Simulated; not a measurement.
# C3H7O, SMILES CCC[O]: a ladder of methods at one geometry

Program: the DFT code, driven from Python.

Interactive session:
```pycon
>>> import dft
>>> from ase import Atoms
>>> atoms = Atoms(['C', 'C', 'C', 'O', 'H', 'H', 'H', 'H', 'H', 'H', 'H'], positions=[
...     (-1.2672, -0.2202, -0.0463),
...     (-0.0011, 0.6294, 0.0397),
...     (1.2617, -0.232, 0.0722),
...     (1.4121, -0.9202, -1.1331),
...     (-1.3323, -0.9057, 0.8254),
...     (-2.1586, 0.4418, -0.0439),
...     (-1.2727, -0.8162, -0.9836),
...     (0.0413, 1.3193, -0.831),
...     (-0.0429, 1.2435, 0.9652),
...     (1.2125, -0.9599, 0.9099),
...     (2.1472, 0.4203, 0.2256),
... ])
>>> system = dft.Crystal.molecule_from_ase(atoms)
>>> job = (
...     system.calculation()
...     .basis(gaussian='def2-SVP')
...     .spin('collinear', total=1)
... )
>>> methods = ['mp2', 'ccsd', 'ccsd_t']
>>> reports = [job.correlation(m).run().report for m in methods]

>>> print(f'Hartree-Fock reference {reports[0]["reference_energy_ev"] / 27.211386246:.6f} Ha')
Hartree-Fock reference -192.348793 Ha
>>> best = reports[-1]['free_energy_ev'] - reports[-1]['reference_energy_ev']
>>> for method, each in zip(methods, reports):
...     gained = each['free_energy_ev'] - each['reference_energy_ev']
...     print(f'{method:8s} total {each["free_energy_ev"] / 27.211386246:.6f} Ha  correlation {gained:9.4f} eV  ({100 * gained / best:.1f} % of the last)')
...
mp2      total -192.920627 Ha  correlation  -15.5604 eV  (88.6 % of the last)
ccsd     total -192.977859 Ha  correlation  -17.1178 eV  (97.4 % of the last)
ccsd_t   total -192.994427 Ha  correlation  -17.5686 eV  (100.0 % of the last)
```

Reading the output:
- Total energies depend on the basis set; only differences at equal settings carry meaning.
- The geometry is a force-field or estimated start, not a minimum of this method, and the basis set is short of its limit. A lower total doesn't mark the better method: functionals have no common bound, and MP2 and coupled cluster aren't variational.
- The species is open-shell (spin multiplicity 2).
- Inner cores stay frozen, so this is valence correlation.
- Hardware and time: 4.1 min on 1 thread of Arm Neoverse V1, with other jobs on the host, peak memory 0.83 GiB.

(Lines on the test bed's own set-up are left out of the output.)
